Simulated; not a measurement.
Job for the program: R-CAM-B3LYP/def2-TZVPPD on CH2F2 (SMILES FCF) with ghost functions. Files ending in .json are basis or fitting sets from the Basis Set Exchange.

Input:
```yaml
crystal:
  periodic: [false, false, false]
  atoms:
    - {symbol: F, position_ang: [-0.07304202, 0.77836557, 3.24697351]}
    - {symbol: C, position_ang: [0.00293579, -0.57225547, 3.43976484]}
    - {symbol: F, position_ang: [-1.20562991, -1.11334447, 3.10295023]}
    - {symbol: H, position_ang: [0.18326826, -0.76075921, 4.49892568]}
    - {symbol: H, position_ang: [0.76084123, -0.97504861, 2.77065118]}
basis:
  gaussian:
    orbitals: def2-TZVPPD.json
    ghost_atoms:
      - {symbol: C, position_ang: [-0.33213211, -0.10086546, -0.01567939]}
      - {symbol: O, position_ang: [0.64597051, -0.71396437, 0.31739458]}
      - {symbol: H, position_ang: [-0.54541780, 0.11585582, -1.07976486]}
      - {symbol: H, position_ang: [-1.06458301, 0.27577816, 0.71961310]}
hamiltonian:
  xc: {name: CAM-B3LYP}
scf: {lower_state_search: off}
```

The head of its log:

```
WARN dft: RAYON_NUM_THREADS=1 ignored (pool sized by the plan → 1); use --threads N
Functional definition: CAM-B3LYP
these checks for a lower state are left out or cut short: stability, starts, cluster_reference, orbital_swaps, neighbouring_geometries, increment
integrals: 0.21 GiB planned
1128 factors; their error is unknown
integrals: 0.24 GiB planned
370 factors; integrals over basis functions are off by at most 3.9e-5 eV
mean field: 1.66 GiB planned
mean field evaluation 1: about -6503.0546 eV, gradient 3.1e1 eV
mean field evaluation 2: about -6502.7492 eV, gradient 3.7e1 eV
```

Q: Predict the final total energy.

A: -239.0311 hartree.
